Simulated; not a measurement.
Computed with an electronic-structure code on PBE0-D4/def2-TZVP structures; ΔE is electronic, products minus reactants. CCSD(T)/CBS is the MP2 limit (def2-TZVPP, def2-QZVPP) plus CCSD(T) − MP2 in def2-TZVPP, frozen cores. This one scheme is used for every species. DFT in def2-TZVPP. Each species was taken in one conformer, which may not be the lowest.

Reaction (formal loss of a carbene): `CC(N)(F)F` → `F[C]F` + CH₃NH₂

```tsv
level	ΔE (kcal/mol)	difference from CCSD(T)/CBS
LDA (SPW92)	91.8	14.6
r2SCAN-D4	81.4	4.2
BHLYP-D4	79.3	2.1
CAM-B3LYP-D4	79.0	1.8
B2PLYP	75.7	-1.5
PBE-QIDH	82.7	5.5
PBE	76.1	-1.1
r2SCANh	81.8	4.6
BHLYP	77.5	0.3
RPA@PBE/def2-TZVPP	70.4	-6.8
HF/def2-SVP	76.2	-1.0
CCSD(T)/def2-SVP	79.1	1.9
HF/def2-TZVPP	69.7	-7.5
MP2/def2-TZVPP	81.0	3.8
CCSD/def2-TZVPP	75.8	-1.4
CCSD/CBS(def2)	77.2	0.0
CCSD(T)/CBS	77.2	0
```

Task: What do rigid-rotor, harmonic-oscillator terms from PBE0-D4/def2-TZVP frequencies (298.15 K, 1 bar) make of the CCSD(T)/CBS value? (Best estimate.)

Result: the program gave: ΔZPE = -3.8 kcal/mol, ΔH = +74.6 kcal/mol, ΔS = 176 J/(mol·K), ΔG = +62.1 kcal/mol.

Largest T1 diagnostic among the species: 0.017.

The D4 term adds +2.6 kcal/mol with B3LYP and +1.4 kcal/mol with PBE0; it sums over pairs of atoms, weighted by their polarisabilities, and B3LYP, whose exchange is more repulsive, gets the larger term. From PBE to PBE0 (25 % exact exchange), in def2-TZVPP and without D4, ΔE moves by +4.0 kcal/mol.

CCSD(T)/CBS has its own doubt, a few kJ/mol and more with outer-core shells, so smaller differences from it don't rank the levels.

B3LYP here is the variant with VWN-RPA as its local correlation; programs differ in this.

Wall times of runs on species here (3 to 10 atoms): CCSD(T)/def2-SVP single point (3 runs), 0.6 to 2.1 s each; CAM-B3LYP-D4/def2-TZVPP single point (3 runs), 0.71 to 1.4 s each; MP2/def2-QZVPP single point (2 runs), 4.9 to 9 s each; PBE0-D4/def2-TZVP vibrational analysis (3 runs), 4.8 to 48 s each. They ran on 2 to 4 threads of AMD EPYC 7R13 or Intel Xeon 6975P-C (where recorded). Some hosts were shared, so the times are rough. The program was a development build.
